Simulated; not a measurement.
One change: `COCCC#N` becomes `COCCO`.

PBE0-D4/def2-TZVP geometries, multiplicity 1. Each molecule was computed in one conformer, which needn't be the lowest.

```json
{"property": "HOMO energy (B3LYP/def2-TZVPP) / eV", "`COCCC#N`": "-7.74"}
{"property": "HOMO–LUMO gap (PBE/def2-TZVPP) / eV", "`COCCC#N`": "5.93"}
{"property": "HOMO–LUMO gap (ωB97M-V/def2-TZVPP) / eV", "`COCCC#N`": "12.55"}
{"property": "size of the dipole moment (ωB97M-V/def2-TZVPP) / D", "`COCCC#N`": "4.72"}
{"property": "HOMO energy (ωB97M-V/def2-TZVPP) / eV", "`COCCC#N`": "-10.39"}
{"property": "LUMO energy (PBE0/def2-TZVPP) / eV", "`COCCC#N`": "0.53"}
```

Problem. What does the change do to each property? (Estimate.)

Solution. Computed: 
```csv
property,`COCCO`,shift
HOMO energy (B3LYP/def2-TZVPP) / eV,-7.52,0.22
HOMO–LUMO gap (PBE/def2-TZVPP) / eV,6.48,0.55
HOMO–LUMO gap (ωB97M-V/def2-TZVPP) / eV,12.88,0.33
size of the dipole moment (ωB97M-V/def2-TZVPP) / D,2.29,-2.43
HOMO energy (ωB97M-V/def2-TZVPP) / eV,-10.17,0.22
LUMO energy (PBE0/def2-TZVPP) / eV,1.23,0.70
```

With PBE0 the HOMO rises by 0.23 eV and the LUMO rises by 0.70 eV, so the gap widens by about 0.47 eV. PBE moves the HOMO by 0.26 eV and ωB97M-V by 0.22 eV. Dipoles are sizes alone; their direction can turn.

B3LYP here is the variant with VWN-RPA as its local correlation; programs differ in this.

Positive LUMOs are unbound, so they and the gaps depend on the basis.

Wall times of runs on species here (13 atoms): PBE0-D4/def2-TZVPP single point (2 runs), 1.6 to 4.1 s each on 2 to 4 threads; B97M-V/def2-TZVPP single point, 4 s on 4 threads; PBE0-D4/def2-TZVP relaxation (2 runs), 13 to 16 s each on 2 to 4 threads, plus one NVIDIA H100 GPU for one of the runs; PBE0-D4/def2-TZVP vibrational analysis, 2 min on 4 threads. They ran on AMD EPYC 7R13 or Intel Xeon 6975P-C. The hosts and some GPUs were shared, and the program was a development build.
